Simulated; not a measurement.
# Worked example: the enthalpy of C4H8O → C2H2O + C2H6

Species: C4H8O (ethyl vinyl ether) `C=COCC`, singlet; C2H2O (ethenone) `C=C=O`, singlet; C2H6 (ethane) `CC`, singlet. 

Shapes, held fixed at every level: PBE0-D4/def2-TZVP. Flexible molecules stand in one conformer, not always the lowest. Programs: an electronic-structure code. The zero-point and thermal terms to 298 K, harmonic and unscaled (PBE0-D4/def2-TZVP), stand in the table.

At CCSD(T)/CBS estimate; 1 Eh = 2625.50 kJ/mol:

| species | energy (Eh) | H(298 K) − E (kJ/mol) | tabulated ΔfH (kJ/mol) |
| --- | --- | --- | --- |
| C4H8O | -232.165566 | 317.1 | -140.8 |
| C2H2O | -152.436400 | 95.0 | -48.6 |
| C2H6 | -79.719537 | 207.7 | -83.8 |

**Question.** Work out the reaction enthalpy at 298 K from the calculation and from the table of heats.

**Answer.** 
1. Electronic: (-152.436400) + (-79.719537) − [(-232.165566)] = 0.009629 Eh = +25.3 kJ/mol.
2. Zero-point and thermal: (95.0) + (207.7) − [(317.1)] = -14.4 kJ/mol.
3. Computed ΔH = +10.9 kJ/mol.
4. From the heats of formation (Active Thermochemical Tables, CRC Handbook of Chemistry and Physics): (-48.6) + (-83.8) − [(-140.8)] = +8.4 kJ/mol.
5. Computed less tabulated: +2.5 kJ/mol. Tabulated heats carry uncertainties of their own.

The CBS estimate extrapolates MP2 from def2-TZVPP and def2-QZVPP and adds CCSD(T) − MP2 in the triple-zeta set, cores frozen.

Timing: 3 of the runs behind this (PBE0-D4/def2-TZVP vibrational analysis; inputs of 5 to 13 atoms) took 20 s to 2.7 min of wall time each, on 2 to 4 threads of Arm Neoverse V1 (where recorded). Launch command of the longest: `dft run in.yaml --threads 4 --pin off --events-out ev --progress --plain --max-ram 10444MiB`. Some hosts were shared, and the program was a development build.
